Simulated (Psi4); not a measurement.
**BH2O (SMILES [BH]O): USCAN/def2-TZVP (sweep point 8)**

What is the vertical ionisation energy of BH2O at USCAN/def2-TZVP (sweep point 8)? 

The results are computed with Psi4 1.11.

## (1) The system as given

BH2O has 4 atoms, charge 0, and is taken as a doublet. SMILES: `[BH]O`. The coordinates come from a PBE0-D4/def2-TZVP relaxation.

Bond lengths: B1–O2 1.333 Å, B1–H3 1.201 Å, O2–H4 0.961 Å. Angles: B1–O2–H4 114.6°, O2–B1–H3 121.0°.

## (2) The energy at USCAN/def2-TZVP (sweep point 8)

File calc.in:

```
memory 1.6 GB

molecule system {
  0 2
  B     -0.006100    -0.485500     0.388300
  O      0.119700     0.544500    -0.448600
  H     -1.064200    -1.032400     0.540300
  H      1.006100     0.913200    -0.500300
  symmetry c1
}

set {
  reference uks
  puream true
  scf_type pk
  dft_radial_points 99
  dft_spherical_points 590
  maxiter 150
}

result, w = energy("scan/def2-TZVP", return_wfn=True)
```

Run with:

```bash
$ psi4 -n 1 calc.in calc.out
```

calc.out:

```text
[...]
  Running in c1 symmetry.
[...]
  Nuclear repulsion =   25.941696431051930
[...]
  Multiplicity = 2
[...]
  Nalpha       = 8
  Nbeta        = 7
[...]
    Number of basis functions: 74
[...]
   @UKS iter   1:  -101.05222574967831   -3.26039e-01   9.56895e-03 ADIIS/DIIS
[...]
   @UKS iter   8:  -101.23659397407076   -2.99482e-08   7.32579e-07 DIIS
[...]
   @S^2 Observed:                7.529265464E-01
[...]
    Orbital Energies [Eh]
    ---------------------
    Alpha Occupied:
       1A    -18.994848     2A     -6.670012     3A     -1.025934
       4A     -0.560069     5A     -0.406536     6A     -0.385506
       7A     -0.360222     8A     -0.173018
    Alpha Virtual:
       9A     -0.051319    10A      0.022094    11A      0.102745
      12A      0.117024    13A      0.162236    14A      0.162877
      15A      0.174336    16A      0.319349    17A      0.363153
      18A      0.366379    19A      0.393619    20A      0.474778
      21A      0.486586    22A      0.516274    23A      0.540283
      24A      0.580909    25A      0.695028    26A      0.721682
[...]
  @UKS Final Energy:  -101.23659397407076
   => Energetics <=
    Nuclear Repulsion Energy =             25.9416964310519305
    One-Electron Energy =                -188.7507314797907441
    Two-Electron Energy =                  74.9146274701893162
    DFT Exchange-Correlation Energy =     -13.3421863955212512
    Empirical Dispersion Energy =           0.0000000000000000
    VV10 Nonlocal Energy =                  0.0000000000000000
    Total Energy =                       -101.2365939740707574
[...]
 Multipole Moments:
 ------------------------------------------------------------------------------------
     Multipole            Electronic (a.u.)      Nuclear  (a.u.)        Total (a.u.)
 ------------------------------------------------------------------------------------
 L = 1.  Multiply by 2.5417464519 to convert [e a0] to [Debye]
 Dipole X            :          0.5387286           -0.1051617            0.4335670
 Dipole Y            :          0.0957086            0.2503438            0.3460524
 Dipole Z            :          0.0777756           -0.2436892           -0.1659136
 Magnitude           :                                                    0.5790163
[...]
```

It took 26 s on 1 thread of Intel Xeon Platinum 8375C at 2.90GHz (Ice Lake), shared host; peak memory 0.85 GiB.

## (3) The singlet cation, same level

File input.inp:

```
memory 1.6 GB

molecule geom {
  1 1
  B     -0.006100    -0.485500     0.388300
  O      0.119700     0.544500    -0.448600
  H     -1.064200    -1.032400     0.540300
  H      1.006100     0.913200    -0.500300
  units angstrom
  symmetry c1
}

set {
  basis                def2-TZVP
  puream               true
  scf_type             pk
  dft_radial_points    99
  dft_spherical_points 590
}

E = energy("scan")
```

Run with:

```bash
$ psi4 input.inp input.out -n 1
```

input.out:

```text
[...]
  Running in c1 symmetry.
[...]
  Nuclear repulsion =   25.941696431051930
[...]
  Multiplicity = 1
[...]
  Nalpha       = 7
  Nbeta        = 7
[...]
    Number of basis functions: 74
[...]
   @RKS iter   1:  -100.76232416563458   -3.61373e-02   9.00554e-03 DIIS/ADIIS
[...]
   @RKS iter   9:  -100.92182790042268   -5.61595e-09   1.49140e-07 DIIS
[...]
    Orbital Energies [Eh]
    ---------------------
    Doubly Occupied:
       1A    -19.317594     2A     -7.064451     3A     -1.335085
       4A     -0.862941     5A     -0.705667     6A     -0.696285
       7A     -0.660841
[...]
  @RKS Final Energy:  -100.92182790042268
   => Energetics <=
    Nuclear Repulsion Energy =             25.9416964310519305
    One-Electron Energy =                -183.9705317261394271
    Two-Electron Energy =                  70.1117690806377425
    DFT Exchange-Correlation Energy =     -13.0047616859729231
    Empirical Dispersion Energy =           0.0000000000000000
    VV10 Nonlocal Energy =                  0.0000000000000000
    Total Energy =                       -100.9218279004226844
[...]
 Multipole Moments:
 ------------------------------------------------------------------------------------
     Multipole            Electronic (a.u.)      Nuclear  (a.u.)        Total (a.u.)
 ------------------------------------------------------------------------------------
 L = 1.  Multiply by 2.5417464519 to convert [e a0] to [Debye]
 Dipole X            :          0.7390944           -0.1051617            0.6339328
 Dipole Y            :         -0.8739174            0.2503438           -0.6235736
 Dipole Z            :          0.9595739           -0.2436892            0.7158847
 Magnitude           :                                                    1.1415804
[...]
```

Run time: 21 s. Hardware: 1 thread of Intel Xeon Platinum 8375C at 2.90GHz (Ice Lake), shared host; peak memory 0.85 GiB.

## (4) Outcome

At USCAN/def2-TZVP (sweep point 8):

```
                                          quantity          value
                        doublet BH2O: total energy  -101.23659 Eh
                       doublet BH2O: dipole moment         1.47 D
  doublet BH2O: HOMO energy (highest over α and β)       -4.71 eV
   doublet BH2O: LUMO energy (lowest over α and β)       -1.44 eV
                                doublet BH2O: ⟨S²⟩          0.753
                      singlet cation: total energy  -100.92183 Eh
                       singlet cation: HOMO energy      -17.98 eV
                       singlet cation: LUMO energy      -11.94 eV
                     singlet cation: HOMO–LUMO gap        6.04 eV
vertical ionisation energy (to the singlet cation)       8.565 eV
```

The vertical ionisation energy comes to 8.57 eV (198 kcal/mol). Only the singlet of the ionised species was computed; a triplet could lie lower.
